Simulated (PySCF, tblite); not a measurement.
# CH3NO: protonation

Wanted: protonation for CH3NO (`NC=O`).

Computed with tblite 0.8.0 and PySCF 2.14.0 and routines of our own; the level stands in each step. Atoms count from 0.

### Step 1. The starting structure

6 atoms, charge 0, multiplicity 1; geometry from: start built from the parent or by distance geometry.

### Step 2. Geometry optimisation with GFN2-xTB

The job: settings as JSON, then the geometry in Å.

```
{"job": {"kind": "relax", "xc": "GFN2-xTB", "basis": "xTB"}, "charge": 0, "multiplicity": 1}
N     -0.721900    -0.057700    -0.009900
C      0.682000     0.082300    -0.004400
O      1.453300    -0.829400    -0.448500
H     -1.180200    -0.870100     0.426300
H     -1.286800     0.696100    -0.463500
H      1.059800     0.982700     0.456900
```

Run with:

```bash
$ OMP_NUM_THREADS=1 python redox_run.py task.json out
```

The driver reads the jobs from task.json and runs them one after another.

Log:

```text
step      E/eV     max force
  0    -288.70791    4.820
  1    -288.86425    5.576
  2    -289.02299    1.061
  3    -289.05811    0.703
  4    -289.14712    1.033
  5    -289.24869    1.541
  6    -289.43557    2.608
  7    -289.53049    1.423
  8    -289.55154    1.469
  9    -289.58182    0.450
 10    -289.59196    0.387
 11    -289.60956    0.337
 12    -289.61308    0.281
 13    -289.62724    0.384
 14    -289.63561    0.437
 15    -289.64224    0.189
 16    -289.64351    0.118
 17    -289.64413    0.095
 18    -289.64456    0.069
 19    -289.64498    0.060
 20    -289.64516    0.038
 21    -289.64525    0.030
 22    -289.64531    0.021
 23    -289.64534    0.009
```

Relaxation path:

```tsv
step	energy from step 0 (eV)	largest force (eV/Å)
0	0.0000	4.8202
1	-0.1563	5.5763
2	-0.3151	1.0615
3	-0.3502	0.7031
4	-0.4392	1.0325
5	-0.5408	1.5406
6	-0.7277	2.6077
7	-0.8226	1.4233
8	-0.8436	1.4692
9	-0.8739	0.4499
10	-0.8840	0.3870
11	-0.9016	0.3374
12	-0.9052	0.2808
13	-0.9193	0.3836
14	-0.9277	0.4369
15	-0.9343	0.1886
16	-0.9356	0.1182
17	-0.9362	0.0954
18	-0.9366	0.0685
19	-0.9371	0.0596
20	-0.9372	0.0383
21	-0.9373	0.0301
22	-0.9374	0.0208
23	-0.9374	0.0092
```

Distances of close pairs at the start and the end, largest changes first:

```tsv
bond	before (Å)	after (Å)	change (Å)
C1–O2	1.274	1.201	-0.073
N0–C1	1.411	1.347	-0.064
N0–H4	1.046	1.004	-0.042
C1–H5	1.080	1.106	+0.026
N0–H3	1.030	1.008	-0.022
```

The end geometry stands in the next job.

### Step 3. Infrared spectrum with GFN2-xTB

The job: settings as JSON, then the geometry in Å.

```
{"job": {"kind": "ir", "xc": "GFN2-xTB", "basis": "xTB"}, "charge": 0, "multiplicity": 1}
N     -0.683894    -0.038816    -0.003738
C      0.660418     0.038831    -0.008938
O      1.400822    -0.905617    -0.064558
H     -1.115716    -0.948059    -0.050645
H     -1.272164     0.773216     0.040618
H      1.016779     1.084426     0.044112
```

Log:

```text
mode    cm-1     km/mol
  1     321.7    240.99
  2     533.5     11.60
  3     608.1     56.61
  4     957.2      0.13
  5    1019.6     21.19
  6    1242.7     98.92
  7    1361.3      1.76
  8    1463.0     76.60
  9    1795.2    576.62
 10    2778.3    147.69
 11    3459.8     12.08
 12    3543.8      8.18
ZPE 114.149  H(298)-E 126.316  G(298)-E 50.083 kJ/mol  S 255.69 J/(mol K)
```

The strongest bands and the atoms that carry them (share of the mass-weighted mode):

```tsv
cm⁻¹	km/mol	atoms
322	241.0	H4 66 %, N0 18 %, H3 16 %
608	56.6	H3 53 %, H4 21 %, C1 15 %
1020	21.2	H4 38 %, N0 27 %, H3 18 %, O2 12 %
1243	98.9	C1 43 %, N0 26 %, H3 19 %
1463	76.6	H4 33 %, H3 31 %, N0 17 %
1795	576.6	C1 62 %, O2 34 %
2778	147.7	H5 94 %
3460	12.1	H3 72 %, H4 25 %
```

### Step 4. Relaxing the molecule at PBE0-D3(BJ)/def2-SVP

The job, as its differences from that of step 3:

```diff
@@ -1,2 +1,2 @@
-{"job": {"kind": "ir", "xc": "GFN2-xTB", "basis": "xTB"}, "charge": 0, "multiplicity": 1}
+{"job": {"xc": "PBE0", "basis": "def2-SVP", "d3": "d3bj", "grid": 1, "kind": "geom"}, "charge": 0, "multiplicity": 1}
 N     -0.683894    -0.038816    -0.003738
```

Log:

```text
step   0  E = -169.58146838  max force = 0.008154
step   1  E = -169.58177630  max force = 0.001584
step   2  E = -169.58178260  max force = 0.000291
optimisation converged
```

It took 2.4 s on 1 thread of Arm Neoverse V1, shared host.

Relaxation path:

```tsv
step	energy from step 0 (eV)	largest force component (eV/Å)
0	0.0000	0.4193
1	-0.0084	0.0815
2	-0.0086	0.0150
```

Close pairs (by a distance rule), those that changed most:

```tsv
bond	before (Å)	after (Å)	change (Å)
C1–H5	1.106	1.119	+0.013
N0–C1	1.347	1.355	+0.008
N0–H4	1.004	1.010	+0.006
N0–H3	1.008	1.013	+0.005
C1–O2	1.201	1.206	+0.005
```

The end geometry stands in the next job.

```tsv
at the end point	value
point group (found at 0.08 Å tolerance)	Cs
rotational constants (GHz, main isotopes)	73.915, 11.389, 9.868
dipole moment (D)	3.88
```

### Step 5. Harmonic vibrations (CH3NO): PBE0-D3(BJ)/def2-SVP

The job: settings as JSON, then the geometry in Å.

```
{"job": {"xc": "PBE0", "basis": "def2-SVP", "d3": "d3bj", "grid": 2, "kind": "hessian"}, "charge": 0, "multiplicity": 1}
N     -0.689609    -0.054867    -0.006355
C      0.661551     0.043853    -0.007034
O      1.428572    -0.885753    -0.059563
H     -1.118446    -0.971224    -0.053862
H     -1.278702     0.763998     0.038837
H      1.002513     1.108243     0.047939
```

Log:

```text
coarse grid: 5096 points
cycle   1  E = -169.4254802360  dE =  4.530e-01  |g| = 7.913e-01  |ddm| = 2.451e+00
cycle   2  E = -168.8687637729  dE =  5.567e-01  |g| = 1.807e+00  |ddm| = 2.981e+00
cycle   3  E = -169.5529144292  dE = -6.842e-01  |g| = 1.466e-01  |ddm| = 2.364e+00
cycle   4  E = -169.5560490756  dE = -3.135e-03  |g| = 9.034e-02  |ddm| = 1.684e-01
cycle   5  E = -169.5577130586  dE = -1.664e-03  |g| = 1.169e-02  |ddm| = 6.278e-02
cycle   6  E = -169.5577430020  dE = -2.994e-05  |g| = 4.006e-03  |ddm| = 1.191e-02
cycle   7  E = -169.5577467082  dE = -3.706e-06  |g| = 8.389e-04  |ddm| = 4.994e-03
final grid: 49528 points
cycle   8  E = -169.5817691998  dE =  4.081e-06  |g| = 1.094e-02  |ddm| = 1.454e-02
cycle   9  E = -169.5816952462  dE =  7.395e-05  |g| = 2.216e-02  |ddm| = 2.483e-02
cycle  10  E = -169.5817927624  dE = -9.752e-05  |g| = 1.026e-03  |ddm| = 1.798e-02
cycle  11  E = -169.5817929863  dE = -2.239e-07  |g| = 1.182e-04  |ddm| = 1.044e-03
cycle  12  E = -169.5817929888  dE = -2.489e-09  |g| = 7.471e-05  |ddm| = 1.493e-04
cycle  13  E = -169.5817929900  dE = -1.189e-09  |g| = 1.179e-05  |ddm| = 5.719e-05
cycle  14  E = -169.5817929900  dE = -3.126e-11  |g| = 1.690e-06  |ddm| = 1.503e-05
converged SCF energy = -169.5817929900

mode    cm-1
  1     282.7
  2     571.8
  3     660.5
  4    1057.3
  5    1059.4
  6    1290.4
  7    1424.9
  8    1589.0
  9    1891.8
 10    2951.0
 11    3616.4
 12    3764.0
ZPE 120.579  H(298)-E 132.672  G(298)-E 56.409 kJ/mol  S 255.79 J/(mol K)
```

Run time: 14 s. Hardware: 1 thread of Arm Neoverse V1, shared host; peak memory 0.76 GiB.

Zero-point energy 120.58 kJ/mol (xTB gave 114.15).

### Step 6. Single point (CH3NO): wB97X-D3(BJ)/def2-TZVP

Geometry: PBE0-D3(BJ)/def2-SVP.

The job: settings as JSON, then the geometry in Å.

```
{"job": {"kind": "sp", "xc": "wB97X", "basis": "def2-TZVP", "d3": "d3bj", "grid": 2}, "charge": 0, "multiplicity": 1}
N     -0.689609    -0.054867    -0.006355
C      0.661551     0.043853    -0.007034
O      1.428572    -0.885753    -0.059563
H     -1.118446    -0.971224    -0.053862
H     -1.278702     0.763998     0.038837
H      1.002513     1.108243     0.047939
```

Log:

```text
coarse grid: 5096 points
cycle   1  E = -169.8737138145  dE =  4.961e-01  |g| = 8.342e-01  |ddm| = 1.757e+00
cycle   2  E = -169.7422886820  dE =  1.314e-01  |g| = 1.252e+00  |ddm| = 1.402e+00
cycle   3  E = -170.0161244179  dE = -2.738e-01  |g| = 6.499e-02  |ddm| = 8.929e-01
cycle   4  E = -170.0168164443  dE = -6.920e-04  |g| = 4.089e-02  |ddm| = 5.583e-02
cycle   5  E = -170.0171566436  dE = -3.402e-04  |g| = 6.793e-03  |ddm| = 2.782e-02
cycle   6  E = -170.0171808823  dE = -2.424e-05  |g| = 2.223e-03  |ddm| = 1.313e-02
cycle   7  E = -170.0171844875  dE = -3.605e-06  |g| = 7.329e-04  |ddm| = 6.780e-03
final grid: 49528 points
cycle   8  E = -170.0119672929  dE = -2.230e-05  |g| = 4.585e-03  |ddm| = 2.065e-02
cycle   9  E = -170.0119649697  dE =  2.323e-06  |g| = 6.071e-03  |ddm| = 4.553e-03
cycle  10  E = -170.0119710603  dE = -6.091e-06  |g| = 2.700e-04  |ddm| = 3.116e-03
cycle  11  E = -170.0119710927  dE = -3.237e-08  |g| = 1.531e-04  |ddm| = 3.963e-04
cycle  12  E = -170.0119710993  dE = -6.612e-09  |g| = 5.183e-05  |ddm| = 1.893e-04
converged SCF energy = -170.0119710993
```

Run time: 1.6 s. Hardware: 1 thread of Arm Neoverse V1, shared host.

### Step 7. Geometry optimisation with GFN2-xTB

This step treats CH₄NO+, `[NH2+]=CO`.

The job: settings as JSON, then the geometry in Å.

```
{"job": {"kind": "relax", "xc": "GFN2-xTB", "basis": "xTB"}, "charge": 1, "multiplicity": 1}
N     -0.673400    -0.061000    -0.011600
C      0.650800     0.052500    -0.030000
O      1.446000    -0.893400    -0.056400
H     -1.120900    -0.956600    -0.074500
H     -1.281900     0.760200     0.050200
H      0.991500     1.106500     0.039200
H      1.429500    -1.298400    -0.967800
```

Log:

```text
step      E/eV     max force
  0    -290.50823    4.769
  1    -290.60264    3.003
  2    -290.70281    1.312
  3    -290.74278    0.957
  4    -290.81334    1.484
  5    -290.93851    3.212
  6    -291.04189    1.431
  7    -291.13657    0.785
  8    -291.18404    1.613
  9    -291.25181    0.561
 10    -291.27042    0.450
 11    -291.29031    0.316
 12    -291.29909    0.371
 13    -291.31864    0.354
 14    -291.32912    0.323
 15    -291.33587    0.259
 16    -291.33929    0.175
 17    -291.34244    0.201
 18    -291.34527    0.160
 19    -291.34758    0.132
 20    -291.34874    0.094
 21    -291.34932    0.081
 22    -291.34965    0.044
 23    -291.34979    0.024
 24    -291.34983    0.017
 25    -291.34985    0.015
 26    -291.34987    0.011
 27    -291.34988    0.006
```

Along the way:

```tsv
step	energy from step 0 (eV)	largest force (eV/Å)
0	0.0000	4.7686
1	-0.0944	3.0033
2	-0.1946	1.3122
3	-0.2345	0.9574
4	-0.3051	1.4841
5	-0.4303	3.2124
6	-0.5337	1.4313
7	-0.6283	0.7852
8	-0.6758	1.6134
9	-0.7436	0.5614
10	-0.7622	0.4502
11	-0.7821	0.3158
12	-0.7909	0.3708
13	-0.8104	0.3538
14	-0.8209	0.3233
15	-0.8276	0.2593
16	-0.8311	0.1749
17	-0.8342	0.2008
18	-0.8370	0.1602
19	-0.8393	0.1320
20	-0.8405	0.0936
21	-0.8411	0.0811
22	-0.8414	0.0441
23	-0.8416	0.0239
24	-0.8416	0.0172
25	-0.8416	0.0147
26	-0.8416	0.0108
27	-0.8416	0.0064
```

Distances of close pairs at the start and the end, largest changes first:

```tsv
bond	before (Å)	after (Å)	change (Å)
N0–C1	1.329	1.293	-0.036
C1–O2	1.236	1.264	+0.028
O2–H6	0.997	0.979	-0.019
C1–H5	1.110	1.093	-0.017
N0–H3	1.003	1.019	+0.015
N0–H4	1.024	1.015	-0.009
```

The end geometry stands in the next job.

### Step 8. Vibrational analysis with GFN2-xTB

The job: settings as JSON, then the geometry in Å.

```
{"job": {"kind": "ir", "xc": "GFN2-xTB", "basis": "xTB"}, "charge": 1, "multiplicity": 1}
N     -0.643711    -0.058115    -0.043880
C      0.630544     0.159498    -0.084253
O      1.530152    -0.670858    -0.400695
H     -1.054005    -0.961829    -0.272718
H     -1.297452     0.671119     0.222041
H      1.009421     1.151150     0.174727
H      1.266652    -1.581173    -0.646167
```

Log:

```text
mode    cm-1     km/mol
  1     521.5      3.65
  2     646.9      2.58
  3     710.2    215.03
  4     742.8    228.87
  5     978.3     61.48
  6    1009.3    120.34
  7    1129.4    197.76
  8    1266.7      2.04
  9    1325.8     11.37
 10    1424.7     38.34
 11    1677.1    600.43
 12    2982.1     21.42
 13    3293.5     95.89
 14    3335.0    106.72
 15    3393.1    161.79
ZPE 146.162  H(298)-E 157.862  G(298)-E 82.113 kJ/mol  S 254.06 J/(mol K)
```

The strongest bands and the atoms that carry them (share of the mass-weighted mode):

```tsv
cm⁻¹	km/mol	atoms
710	215.0	H6 66 %, C1 16 %, O2 14 %
743	228.9	H3 37 %, H4 36 %, N0 21 %
1009	120.3	H5 67 %, C1 14 %
1129	197.8	H6 50 %, O2 27 %, H4 10 %
1677	600.4	C1 63 %, N0 24 %
3294	95.9	H6 91 %
3335	106.7	H3 81 %, H4 10 %
3393	161.8	H4 83 %
```

### Step 9. Relaxing the molecule at PBE0-D3(BJ)/def2-SVP

This step treats CH4NO+, `[NH2+]=CO`.

The job, as its differences from that of step 8:

```diff
@@ -1,2 +1,2 @@
-{"job": {"kind": "ir", "xc": "GFN2-xTB", "basis": "xTB"}, "charge": 1, "multiplicity": 1}
+{"job": {"xc": "PBE0", "basis": "def2-SVP", "d3": "d3bj", "grid": 1, "kind": "geom"}, "charge": 1, "multiplicity": 1}
 N     -0.643711    -0.058115    -0.043880
```

Log:

```text
step   0  E = -169.91146884  max force = 0.012420
step   1  E = -169.91184419  max force = 0.002896
step   2  E = -169.91186007  max force = 0.000509
step   3  E = -169.91186451  max force = 0.000791
step   4  E = -169.91186812  max force = 0.000614
step   5  E = -169.91186844  max force = 0.000128
optimisation converged
```

It took 5 s on 1 thread of Arm Neoverse V1, shared host.

Along the way:

```tsv
step	energy from step 0 (eV)	largest force component (eV/Å)
0	0.0000	0.6387
1	-0.0102	0.1489
2	-0.0106	0.0262
3	-0.0108	0.0407
4	-0.0109	0.0316
5	-0.0109	0.0066
```

Distances of close pairs at the start and the end, largest changes first:

```tsv
bond	before (Å)	after (Å)	change (Å)
C1–O2	1.264	1.275	+0.011
C1–H5	1.093	1.098	+0.005
N0–H4	1.015	1.020	+0.005
O2–H6	0.979	0.974	-0.005
N0–C1	1.293	1.296	+0.003
N0–H3	1.019	1.021	+0.002
```

The next job starts from the end point, and lists it.

```tsv
at the end point	value
point group (found at 0.08 Å tolerance)	Cs
rotational constants (GHz, main isotopes)	63.273, 10.833, 9.249
```

### Step 10. Harmonic vibrations (CH₄NO+, [NH2+]=CO): PBE0-D3(BJ)/def2-SVP

The job: settings as JSON, then the geometry in Å.

```
{"job": {"xc": "PBE0", "basis": "def2-SVP", "d3": "d3bj", "grid": 2, "kind": "hessian"}, "charge": 1, "multiplicity": 1}
N     -0.630235    -0.044197     0.017885
C      0.645139     0.144689    -0.117543
O      1.506433    -0.712406    -0.505006
H     -1.095246    -0.931375    -0.178962
H     -1.222927     0.721791     0.337271
H      1.063721     1.132328     0.116217
H      1.175132    -1.602467    -0.722896
```

Log:

```text
coarse grid: 5720 points
cycle   1  E = -169.8333616150  dE =  7.552e-01  |g| = 5.274e-01  |ddm| = 2.524e+00
cycle   2  E = -169.7530597865  dE =  8.030e-02  |g| = 8.463e-01  |ddm| = 9.035e-01
cycle   3  E = -169.8870870086  dE = -1.340e-01  |g| = 1.037e-01  |ddm| = 6.046e-01
cycle   4  E = -169.8887098032  dE = -1.623e-03  |g| = 5.283e-02  |ddm| = 9.985e-02
cycle   5  E = -169.8893080998  dE = -5.983e-04  |g| = 5.731e-03  |ddm| = 3.901e-02
cycle   6  E = -169.8893150031  dE = -6.903e-06  |g| = 5.871e-04  |ddm| = 4.437e-03
final grid: 54896 points
cycle   7  E = -169.9118445135  dE = -1.103e-05  |g| = 7.458e-03  |ddm| = 1.383e-02
cycle   8  E = -169.9118250331  dE =  1.948e-05  |g| = 1.236e-02  |ddm| = 1.303e-02
cycle   9  E = -169.9118558187  dE = -3.079e-05  |g| = 1.077e-03  |ddm| = 8.510e-03
cycle  10  E = -169.9118560828  dE = -2.640e-07  |g| = 7.931e-05  |ddm| = 9.053e-04
cycle  11  E = -169.9118560836  dE = -8.343e-10  |g| = 5.090e-05  |ddm| = 8.479e-05
cycle  12  E = -169.9118560841  dE = -4.756e-10  |g| = 1.597e-05  |ddm| = 4.076e-05
cycle  13  E = -169.9118560841  dE = -5.346e-11  |g| = 1.115e-06  |ddm| = 1.106e-05
converged SCF energy = -169.9118560841

mode    cm-1
  1     563.2
  2     617.2
  3     709.7
  4     756.9
  5    1048.4
  6    1098.1
  7    1173.5
  8    1395.7
  9    1439.7
 10    1605.4
 11    1803.6
 12    3230.8
 13    3537.2
 14    3651.8
 15    3750.1
ZPE 157.795  H(298)-E 169.353  G(298)-E 93.761 kJ/mol  S 253.54 J/(mol K)
```

Wall time 20 s (1 thread of Arm Neoverse V1, shared host); peak memory 0.94 GiB.

Zero-point energy 157.79 kJ/mol (xTB gave 146.16).

### Step 11. Single point (CH4NO+, [NH2+]=CO): wB97X-D3(BJ)/def2-TZVP

Geometry: PBE0-D3(BJ)/def2-SVP.

The job, as its differences from that of step 10:

```diff
@@ -1,2 +1,2 @@
-{"job": {"xc": "PBE0", "basis": "def2-SVP", "d3": "d3bj", "grid": 2, "kind": "hessian"}, "charge": 1, "multiplicity": 1}
+{"job": {"kind": "sp", "xc": "wB97X", "basis": "def2-TZVP", "d3": "d3bj", "grid": 2}, "charge": 1, "multiplicity": 1}
 N     -0.630235    -0.044197     0.017885
```

Log:

```text
coarse grid: 5720 points
cycle   1  E = -170.2703070171  dE =  8.503e-01  |g| = 5.860e-01  |ddm| = 1.778e+00
cycle   2  E = -170.2877820453  dE = -1.748e-02  |g| = 5.922e-01  |ddm| = 5.563e-01
cycle   3  E = -170.3455286082  dE = -5.775e-02  |g| = 7.509e-02  |ddm| = 2.601e-01
cycle   4  E = -170.3464011579  dE = -8.725e-04  |g| = 2.756e-02  |ddm| = 4.932e-02
cycle   5  E = -170.3465492270  dE = -1.481e-04  |g| = 8.351e-03  |ddm| = 2.081e-02
cycle   6  E = -170.3465630028  dE = -1.378e-05  |g| = 1.899e-03  |ddm| = 5.463e-03
cycle   7  E = -170.3465638906  dE = -8.879e-07  |g| = 4.739e-04  |ddm| = 1.913e-03
final grid: 54896 points
cycle   8  E = -170.3395288278  dE = -2.744e-05  |g| = 3.110e-03  |ddm| = 1.594e-02
cycle   9  E = -170.3395288305  dE = -2.687e-09  |g| = 3.270e-03  |ddm| = 2.518e-03
cycle  10  E = -170.3395305784  dE = -1.748e-06  |g| = 2.883e-04  |ddm| = 1.397e-03
cycle  11  E = -170.3395306053  dE = -2.692e-08  |g| = 1.001e-04  |ddm| = 2.527e-04
cycle  12  E = -170.3395306081  dE = -2.709e-09  |g| = 2.681e-05  |ddm| = 7.757e-05
converged SCF energy = -170.3395306081
```

Run time: 2 s. Hardware: 1 thread of Arm Neoverse V1, shared host.

### Step 12. Single point (CH₃NO): wB97X-D3(BJ)/def2-TZVP in methanol

Geometry: PBE0-D3(BJ)/def2-SVP.

The job: settings as JSON, then the geometry in Å.

```
{"job": {"kind": "sp", "xc": "wB97X", "basis": "def2-TZVP", "d3": "d3bj", "grid": 2, "solvent": "methanol"}, "charge": 0, "multiplicity": 1}
N     -0.689609    -0.054867    -0.006355
C      0.661551     0.043853    -0.007034
O      1.428572    -0.885753    -0.059563
H     -1.118446    -0.971224    -0.053862
H     -1.278702     0.763998     0.038837
H      1.002513     1.108243     0.047939
```

Log:

```text
final grid: 49528 points
cycle   1  E = -170.0262083990  dE = -2.015e-03  |g| = 4.786e-02  |ddm| = 1.530e-01
cycle   2  E = -170.0262389298  dE = -3.053e-05  |g| = 5.489e-02  |ddm| = 6.210e-02
cycle   3  E = -170.0267461594  dE = -5.072e-04  |g| = 6.034e-03  |ddm| = 2.903e-02
cycle   4  E = -170.0267685440  dE = -2.238e-05  |g| = 1.731e-03  |ddm| = 1.601e-02
cycle   5  E = -170.0267699902  dE = -1.446e-06  |g| = 5.561e-04  |ddm| = 3.635e-03
cycle   6  E = -170.0267701479  dE = -1.577e-07  |g| = 1.573e-04  |ddm| = 1.124e-03
cycle   7  E = -170.0267701661  dE = -1.817e-08  |g| = 8.057e-05  |ddm| = 5.242e-04
cycle   8  E = -170.0267701679  dE = -1.846e-09  |g| = 1.214e-05  |ddm| = 1.174e-04
converged SCF energy = -170.0267701679
```

Wall time 1.8 s (1 thread of Arm Neoverse V1, shared host).

### Step 13. Single point (CH4NO+, [NH2+]=CO): wB97X-D3(BJ)/def2-TZVP in methanol

Geometry: PBE0-D3(BJ)/def2-SVP.

The job: settings as JSON, then the geometry in Å.

```
{"job": {"kind": "sp", "xc": "wB97X", "basis": "def2-TZVP", "d3": "d3bj", "grid": 2, "solvent": "methanol"}, "charge": 1, "multiplicity": 1}
N     -0.630235    -0.044197     0.017885
C      0.645139     0.144689    -0.117543
O      1.506433    -0.712406    -0.505006
H     -1.095246    -0.931375    -0.178962
H     -1.222927     0.721791     0.337271
H      1.063721     1.132328     0.116217
H      1.175132    -1.602467    -0.722896
```

Log:

```text
final grid: 54896 points
cycle   1  E = -170.4541921624  dE = -1.002e-03  |g| = 2.618e-02  |ddm| = 9.133e-02
cycle   2  E = -170.4542382176  dE = -4.606e-05  |g| = 2.591e-02  |ddm| = 2.902e-02
cycle   3  E = -170.4543508235  dE = -1.126e-04  |g| = 3.356e-03  |ddm| = 1.152e-02
cycle   4  E = -170.4543555441  dE = -4.721e-06  |g| = 7.421e-04  |ddm| = 5.181e-03
cycle   5  E = -170.4543559524  dE = -4.082e-07  |g| = 2.020e-04  |ddm| = 1.705e-03
cycle   6  E = -170.4543559757  dE = -2.334e-08  |g| = 8.332e-05  |ddm| = 3.247e-04
cycle   7  E = -170.4543559787  dE = -3.039e-09  |g| = 1.740e-05  |ddm| = 1.181e-04
converged SCF energy = -170.4543559787
```

Wall time 1.9 s (1 thread of Arm Neoverse V1, shared host); peak memory 0.49 GiB.

### Step 14. Relaxing the molecule with GFN2-xTB

This step treats CH4NO+, `[NH3+]C=O`.

The job: settings as JSON, then the geometry in Å.

```
{"job": {"kind": "relax", "xc": "GFN2-xTB", "basis": "xTB"}, "charge": 1, "multiplicity": 1}
N     -0.673400    -0.061000    -0.011600
C      0.650800     0.052500    -0.030000
O      1.446000    -0.893400    -0.056400
H     -1.120900    -0.956600    -0.074500
H     -1.281900     0.760200     0.050200
H      0.991500     1.106500     0.039200
H     -0.647100    -0.157200     1.016100
```

Log:

```text
step      E/eV     max force
  0    -288.70654    9.099
  1    -289.13845   10.986
  2    -289.61313    4.468
  3    -289.82110    1.463
  4    -289.94646    0.931
  5    -290.03750    1.556
  6    -290.10090    1.225
  7    -290.14404    0.576
  8    -290.15814    0.437
  9    -290.16879    0.385
 10    -290.18262    0.466
 11    -290.19410    0.337
 12    -290.19993    0.225
 13    -290.20150    0.080
 14    -290.20192    0.071
 15    -290.20216    0.049
 16    -290.20242    0.051
 17    -290.20264    0.052
 18    -290.20284    0.068
 19    -290.20310    0.075
 20    -290.20350    0.076
 21    -290.20401    0.072
 22    -290.20460    0.083
 23    -290.20537    0.106
 24    -290.20660    0.123
 25    -290.20856    0.150
 26    -290.21118    0.174
 27    -290.21389    0.156
 28    -290.21571    0.279
 29    -290.21637    0.166
 30    -290.21811    0.226
 31    -290.21927    0.174
 32    -290.22056    0.074
 33    -290.22114    0.091
 34    -290.22177    0.125
 35    -290.22222    0.084
 36    -290.22265    0.047
 37    -290.22292    0.050
 38    -290.22297    0.028
 39    -290.22299    0.018
 40    -290.22301    0.011
 41    -290.22303    0.009
```

Step by step: (not every step is listed)

```tsv
step	energy from step 0 (eV)	largest force (eV/Å)
0	0.0000	9.0988
1	-0.4319	10.9859
2	-0.9066	4.4679
3	-1.1146	1.4635
4	-1.2399	0.9306
5	-1.3310	1.5565
6	-1.3944	1.2250
7	-1.4375	0.5760
8	-1.4516	0.4370
10	-1.4761	0.4657
12	-1.4934	0.2250
14	-1.4954	0.0705
16	-1.4959	0.0514
18	-1.4963	0.0676
20	-1.4970	0.0758
22	-1.4981	0.0827
24	-1.5001	0.1235
26	-1.5046	0.1741
28	-1.5092	0.2794
30	-1.5116	0.2256
32	-1.5140	0.0737
34	-1.5152	0.1250
36	-1.5161	0.0466
37	-1.5164	0.0496
38	-1.5164	0.0281
39	-1.5164	0.0177
40	-1.5165	0.0109
41	-1.5165	0.0091
```

Close pairs (by a distance rule), those that changed most:

```tsv
bond	before (Å)	after (Å)	change (Å)
N0–C1	1.329	1.545	+0.216
C1–O2	1.236	1.161	-0.075
N0–H3	1.003	1.034	+0.031
C1–H5	1.110	1.094	-0.016
N0–H4	1.024	1.032	+0.008
N0–H6	1.033	1.032	-0.001
```

The next job starts from the end point, and lists it.

(Continued in part 2 of 2.)
